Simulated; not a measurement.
Rock-salt SnTe (cubic form, which distorts at low temperature), treated with PBEsol (PAW).

Settings: plane-wave cutoff 520 eV, 20×20×20 k mesh, scalar-relativistic PAW data made under PBE.

Computed at the level's own relaxed cell.

Hill averages of the elastic tensor: K = 47.2 GPa, G = 31.4 GPa. Volume 31.079 Å³/atom, mean atomic mass 123.155 u.

Question: Work out the density, the sound velocities of a polycrystal and the elastic Debye temperature at this level.

Answer: ρ = 1.66054 × 123.155/31.079 = 6.580 g/cm³. v_l = √[(K + 4G/3)/ρ] = 3.679 km/s and v_t = √(G/ρ) = 2.184 km/s. The mean follows from 3/v_m³ = 1/v_l³ + 2/v_t³: v_m = 2.419 km/s. Θ_D = (ħ/k_B) v_m (6π²/V)^(1/3) = 76.38 K Å s/km × 2.419 × 1.2397 Å⁻¹ = 229 K, counting all atoms of the cell.

Note: symmetry holds this phase in the static calculation, where it need not be a minimum.
